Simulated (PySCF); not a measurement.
HOMO–LUMO gap of the Kohn–Sham levels of organic and small non-metal molecules, at PBE and at B3LYP.

Values in eV, from PySCF. Where two bases are given, the first is that of PBE. B3LYP is a level with its own limits.

```csv
system,basis,PBE,B3LYP,PBE − B3LYP
allene singlet,def2-TZVP,5.75,7.47,-1.71
"2,6-lutidine singlet",def2-SVP,4.19,6.27,-2.08
PGMEA singlet,def2-SVP,5.20,7.45,-2.25
benzodithiophene singlet,def2-SVP,3.05,4.35,-1.30
propene singlet,def2-TZVP,5.55,7.26,-1.70
heptane singlet,def2-SVP,8.07,9.72,-1.65
Cc1ccc(C#N)s1 singlet,def2-TZVP,3.68,5.08,-1.40
FC(F)(F)CCc1ccccc1 singlet,def2-SVP,5.07,6.59,-1.52
CCCS singlet,def2-TZVP,5.05,6.68,-1.63
C/C=C\F singlet,def2-TZVP,5.50,7.29,-1.79
CC(=O)C(C)=O singlet,def2-TZVP,2.24,4.43,-2.19
CC(=O)CCc1ccccc1 singlet,def2-SVP,3.88,6.01,-2.13
c1cc2sccc2s1 singlet,def2-TZVP,3.74,5.09,-1.35
F/C=C\c1ccccc1 singlet,def2-TZVP,3.75,5.18,-1.42
```

Q: What do these rows say about the size and sign of the difference from B3LYP?

A: The mean difference from B3LYP is -1.72 eV (median -1.67) and the mean absolute one 1.72 eV (median 1.67); PBE lies above in 0 and below in 14 of 14 cases. It is closest for benzodithiophene singlet (-1.30), c1cc2sccc2s1 singlet (-1.35), Cc1ccc(C#N)s1 singlet (-1.40) and furthest off for PGMEA singlet (-2.25), CC(=O)C(C)=O singlet (-2.19), CC(=O)CCc1ccccc1 singlet (-2.13).
